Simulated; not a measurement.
CH$_{5}$FSi, SMILES `FC[SiH3]`. Charge 0, multiplicity 1.

Cartesian coordinates in Å:
```
F 1.4946 1.2207 -0.1455
C 0.7389 0.2913 0.5612
Si -0.7186 -0.3111 -0.4895
H 0.3909 0.7659 1.4850
H 1.3947 -0.5400 0.8411
H -1.4848 -1.2981 0.3182
H -0.2189 -0.9606 -1.7271
H -1.5968 0.8321 -0.8434
```

Question: List the harmonic frequencies (cm⁻¹, unscaled) at PBE0-D4/def2-TZVP. (Estimate.)

Answer: Computed: 151, 234, 494, 575, 742, 858, 913, 935, 946, 1066, 1249, 1318, 1464, 2223, 2240, 2245, 3042, 3094.

Question: Is this a minimum?

Answer: Yes, all 18 modes are real.

Question: Give the ideal-gas thermochemistry at 298.15 K and 1 bar (rigid rotor, harmonic oscillator; point group Cs, symmetry number 1).

Answer: Zero-point energy 142.3 kJ/mol; H(298) − E = 157.2 kJ/mol; entropy 287.8 J/(mol·K), of which translation 160.7, rotation 99.4, vibration 27.7; G(298) − E = 71.4 kJ/mol.

Question: Rotational constants (cm⁻¹)?

Answer: 0.9171, 0.167, 0.1529.

Wall-clock times of runs on this molecule (8 atoms): PBE0-D4/def2-TZVP relaxation, 13 s; PBE0-D4/def2-TZVP vibrational analysis, 55 s. They ran on 2 threads of Arm Neoverse V2. The hosts were shared with other jobs. The program was a development build.
